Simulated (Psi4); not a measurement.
# H2O (water): B3LYP/cc-pwCVQZ (sweep point 8)

Aim: the vertical ionisation energy of H2O (water) at B3LYP/cc-pwCVQZ (sweep point 8), from 2 runs. 

Program for the calculation: Psi4 1.11.

## Step 1: The structure to begin with

H2O has 3 atoms, charge 0, and is taken as a singlet. As SMILES, `O`. The shape is that of a PBE0-D4/def2-TZVP optimisation.

Bond lengths: O1–H2 0.960 Å, O1–H3 0.960 Å. Angles: H2–O1–H3 105.1°.

## Step 2: The energy at B3LYP/cc-pwCVQZ (sweep point 8)

calc.in

```
memory 1.6 GB

molecule geom {
  0 1
  O     -0.302700     0.200200    -0.140600
  H      0.466500     0.548400     0.315300
  H     -0.163800    -0.748600    -0.174700
  symmetry c1
}

set {
  puream true
  scf_type pk
  dft_radial_points 99
  dft_spherical_points 590
}

energy("b3lyp/cc-pwCVQZ")
```

The run is started by

```
$ psi4 calc.in calc.out -n 1
```

calc.out:

```text
[...]
  Running in c1 symmetry.
[...]
  Nuclear repulsion =    9.171300754468179
[...]
  Multiplicity = 1
[...]
  Nalpha       = 5
  Nbeta        = 5
[...]
    Number of basis functions: 144
[...]
   @RKS iter   1:   -76.28755131792761   -1.91919e-01   5.11606e-03 DIIS/ADIIS
[...]
   @RKS iter   6:   -76.47033767753180   -2.28996e-07   4.43132e-07 DIIS
[...]
    Orbital Energies [Eh]
    ---------------------
    Doubly Occupied:
       1A    -19.127441     2A     -1.014785     3A     -0.535471
       4A     -0.392377     5A     -0.317410
[...]
  @RKS Final Energy:   -76.47033767753180
   => Energetics <=
    Nuclear Repulsion Energy =              9.1713007544681791
    One-Electron Energy =                -123.0821673375134395
    Two-Electron Energy =                  44.9974530500365120
    DFT Exchange-Correlation Energy =      -7.5569241445230491
    Empirical Dispersion Energy =           0.0000000000000000
    VV10 Nonlocal Energy =                  0.0000000000000000
    Total Energy =                        -76.4703376775318020
[...]
 Multipole Moments:
 ------------------------------------------------------------------------------------
     Multipole            Electronic (a.u.)      Nuclear  (a.u.)        Total (a.u.)
 ------------------------------------------------------------------------------------
 L = 1.  Multiply by 2.5417464519 to convert [e a0] to [Debye]
 Dipole X            :         -0.1941084            0.8318109            0.6377026
 Dipole Y            :          0.1172330           -0.5024246           -0.3851917
 Dipole Z            :          0.0000000            0.0000000            0.0000000
 Magnitude           :                                                    0.7450082
[...]
```

Wall time 14 s (1 thread of Intel Xeon Platinum 8375C at 2.90GHz (Ice Lake), shared host); peak memory 1.2 GiB.

## Step 3: The doublet cation at the same level

job.inp

```
memory 1600 MB

molecule {
  1 2
  O     -0.302700     0.200200    -0.140600
  H      0.466500     0.548400     0.315300
  H     -0.163800    -0.748600    -0.174700
  symmetry c1
}

set basis cc-pwCVQZ
set reference uks
set puream true
set scf_type pk
set dft_radial_points 99
set dft_spherical_points 590
set maxiter 150

e_tot, wfn = energy('b3lyp', return_wfn=True)
```

The run is started by

```
$ psi4 job.inp job.out -n 1
```

job.out:

```text
[...]
  Running in c1 symmetry.
[...]
  Nuclear repulsion =    9.171300754468179
[...]
  Multiplicity = 2
[...]
  Nalpha       = 5
  Nbeta        = 4
[...]
    Number of basis functions: 144
[...]
   @UKS iter   1:   -75.98786794758723    1.07765e-01   1.50862e-03 DIIS/ADIIS
[...]
   @UKS iter   7:   -76.00255497184030   -4.04209e-08   1.31778e-07 DIIS
[...]
   @S^2 Observed:                7.525552427E-01
[...]
    Orbital Energies [Eh]
    ---------------------
    Alpha Occupied:
       1A    -19.692157     2A     -1.538061     3A     -1.011405
       4A     -0.884798     5A     -0.875781
    Alpha Virtual:
       6A     -0.290714     7A     -0.211551     8A     -0.010384
       9A      0.005713    10A      0.021198    11A      0.041444
      12A      0.142460    13A      0.163310    14A      0.167189
      15A      0.236886    16A      0.310886    17A      0.469928
      18A      0.592687    19A      0.638360    20A      0.828845
      21A      0.841103    22A      0.862316    23A      0.868659
      24A      0.982539    25A      1.040412    26A      1.257549
[...]
  @UKS Final Energy:   -76.00255497184030
   => Energetics <=
    Nuclear Repulsion Energy =              9.1713007544681791
    One-Electron Energy =                -118.1588887285192015
    Two-Electron Energy =                  40.2490042737921527
    DFT Exchange-Correlation Energy =      -7.2639712715814158
    Empirical Dispersion Energy =           0.0000000000000000
    VV10 Nonlocal Energy =                  0.0000000000000000
    Total Energy =                        -76.0025549718402829
[...]
 Multipole Moments:
 ------------------------------------------------------------------------------------
     Multipole            Electronic (a.u.)      Nuclear  (a.u.)        Total (a.u.)
 ------------------------------------------------------------------------------------
 L = 1.  Multiply by 2.5417464519 to convert [e a0] to [Debye]
 Dipole X            :         -0.0370625            0.8318109            0.7947485
 Dipole Y            :          0.0223932           -0.5024246           -0.4800314
 Dipole Z            :         -0.0000000            0.0000000           -0.0000000
 Magnitude           :                                                    0.9284693
[...]
```

It took 20 s on 1 thread of Intel Xeon Platinum 8375C at 2.90GHz (Ice Lake), shared host; peak memory 1.2 GiB.

## Step 4: Summary of results

Level: B3LYP/cc-pwCVQZ (sweep point 8).

```
                                          quantity         value
                         singlet H2O: total energy  -76.47034 Eh
                        singlet H2O: dipole moment        1.89 D
                          singlet H2O: HOMO energy      -8.64 eV
                          singlet H2O: LUMO energy       0.28 eV
                        singlet H2O: HOMO–LUMO gap       8.91 eV
                      doublet cation: total energy  -76.00255 Eh
doublet cation: HOMO energy (highest over α and β)     -23.03 eV
 doublet cation: LUMO energy (lowest over α and β)     -16.85 eV
                              doublet cation: ⟨S²⟩         0.753
vertical ionisation energy (to the doublet cation)     12.729 eV
```

In words: Removing an electron at fixed nuclei costs 12.73 eV (294 kcal/mol). −ε(HOMO) before ionisation, 8.64 eV, is 4.09 eV below this ionisation energy.
